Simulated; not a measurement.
Reaction: C3H4 (SMILES C1=CC1) → C3H3 (SMILES [C]1=CC1, doublet) + H (doublet) (the C-H bond breaks)
Each species at its own B3LYP-D3(BJ)/def2-TZVP minimum.

Total energies in hartree. Radicals and triplets start from unrestricted determinants; spin-orbit coupling is neglected. Cores are frozen in correlated methods. No relativity. Where a partner has so few electrons that a lower coupled-cluster level is exact, that level stands in. The UHF reference of C3H3 ([C]1=CC1, doublet) is spin-contaminated (<S^2> up to 0.14 over the pure value in the sets run).

```tsv
species	HF/cc-pVTZ	CCSD(T)/cc-pVTZ	HF/cc-pVQZ	CCSD(T)/cc-pVQZ	CCSD(T)/cc-pVDZ	CCSDT(Q)/cc-pVDZ
1: C3H4 (SMILES C1CC=1)	-115.86553	-116.39771	-115.87301	-116.43128	-116.27859	-116.28030
2: C3H3 (SMILES [C]1CC=1, doublet)	-115.21543	-115.71512	-115.22284	-115.74741	-115.60281	-115.60526
3: H (doublet)	-0.49981	-0.49981	-0.49995	-0.49995	-0.49928	-0.49928
```

**Question.** Work out the bond dissociation energy (enthalpy at 298 K, B3LYP-D3(BJ) rigid-rotor harmonic-oscillator terms) in kcal/mol: take Hartree-Fock from cc-pVQZ, extrapolate the CCSD(T) correlation energy as X^-3 (X = 3, 4), and add CCSDT(Q) - CCSD(T) in cc-pVDZ. The further terms named in the bracket sum to -0.01048 hartree. 1 hartree = 627.51 kcal/mol.

**Answer.** 
Species 1: correlation (64·(-0.55827) - 27·(-0.53218))/37 = -0.57731; step -0.00171; E1 = -115.87301 + (-0.57731) + (-0.00171) = -116.45203
Species 2: correlation (64·(-0.52457) - 27·(-0.49969))/37 = -0.54273; step -0.00245; E2 = -115.22284 + (-0.54273) + (-0.00245) = -115.76802
Species 3: correlation (64·(0.00000) - 27·(0.00000))/37 = 0.00000; step +0.00000; E3 = -0.49995 + (0.00000) + (+0.00000) = -0.49995
-1·E1 +1·E2 +1·E3 -0.01048 = 0.17358 hartree = 108.9 kcal/mol.
